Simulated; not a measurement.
in.yaml

```yaml
crystal:
  periodic: [false, false, false]
  atoms:
    - {symbol: Si, position_ang: [-0.124629, 0.000001, 1.681959]}
    - {symbol: As, position_ang: [0.057778, 0.000000, -0.667422]}
    - {symbol: H, position_ang: [0.561776, -1.209969, 2.222531]}
    - {symbol: H, position_ang: [0.561775, 1.209971, 2.222530]}
    - {symbol: H, position_ang: [-0.972792, -1.104005, -0.850585]}
    - {symbol: H, position_ang: [-0.972793, 1.104003, -0.850586]}
basis:
  gaussian: {orbitals: cc-pVDZ}
total_charge: 1
magnetization: {spin_polarized: false, initial_magnetization: 2}
correlation: {active_space: {ras: {orbitals: [5, 2, 39], electrons: 12, max_holes: 2, max_particles: 2}, fixed_orbitals: true}}
scf: {lower_state_search: off}
```

```sh
$ dft run in.yaml --threads 1 --pin off --events-out ev --progress --plain --max-ram 2393MiB
```

Log:

```
these checks for a lower state are left out or cut short: stability, starts, cluster_reference, orbital_swaps, neighbouring_geometries, increment
684 factors; integrals over basis functions are off by at most 1.1e-3 eV
mean field evaluation 1: about -68709.3725 eV, gradient 1.1e1 eV
mean field evaluation 2: about -68709.3946 eV, gradient 1.1e1 eV
mean field evaluation 4: about -68710.4092 eV, gradient 1.1e0 eV
mean field evaluation 8: about -68710.4249 eV, gradient 6.1e-2 eV
mean field -68710.42507970 eV, -2525.0615480800 hartree, gradient 3.2e-6 eV, S^2 2.000000; 0 other end points of the search recorded, 0 dependent functions left out
reference -68710.42507970 eV, -2525.0615480800 hartree; 26, 24 occupied and 39, 41 virtual orbitals, 684 factors
state -68715.88732716 eV, -2525.2622819720 hartree
Total energy: -68715.88732716 eV, -2525.2622819720 hartree
Checks for a lower state left out: stability, starts, cluster_reference, orbital_swaps, neighbouring_geometries, increment
```

Natural occupations: 1.9761 1.9688 1.9628 1.9597 1.9551 0.9970 0.9905 0.0274 0.0221 0.0195 0.0169 0.0151 0.0092 0.0087 0.0082 0.0076 0.0069 0.0060 0.0055 0.0045 0.0042 0.0036 0.0033 0.0025.

Ran on 1 thread of Arm Neoverse V2, shared host: 3.4 s wall, 0.22 GiB peak host memory.
